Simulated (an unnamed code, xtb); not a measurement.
Molecule: vinyl fluoride, C2H3F (charge 0, singlet). SMILES: C=CF

Atoms: C1, C2, F3, H4, H5, H6. Bonds: C1-C2, C1-F3, C1-H4, C2-H5, C2-H6.

Optimised bond lengths (Å) and angles (degrees) at several levels: GFN-FF with xtb; GFN1-xTB with xtb; GFN2-xTB with xtb; HF/def2-TZVP with the unnamed code; r2SCAN/def2-TZVP with the unnamed code; B3LYP-D3(BJ)/def2-TZVP with the unnamed code; MP2/def2-TZVP with the unnamed code.

```
coordinate  GFN-FF  GFN1-xTB  GFN2-xTB  HF/def2-TZVP  r2SCAN/def2-TZVP  B3LYP-D3(BJ)/def2-TZVP  MP2/def2-TZVP
----------  ------  --------  --------  ------------  ----------------  ----------------------  -------------
C1-C2        1.314     1.316     1.314         1.305             1.319                   1.317          1.324
C1-F3        1.343     1.333     1.342         1.321             1.345                   1.347          1.343
C1-H4        1.078     1.085     1.081         1.072             1.085                   1.082          1.082
C2-H5        1.071     1.080     1.076         1.073             1.082                   1.081          1.081
C2-H6        1.072     1.079     1.073         1.071             1.081                   1.080          1.079
C2-C1-F3     122.6     121.3     122.0         122.4             122.0                   122.2          122.1
C2-C1-H4     121.1     126.9     126.5         125.4             126.3                   126.1          125.8
```
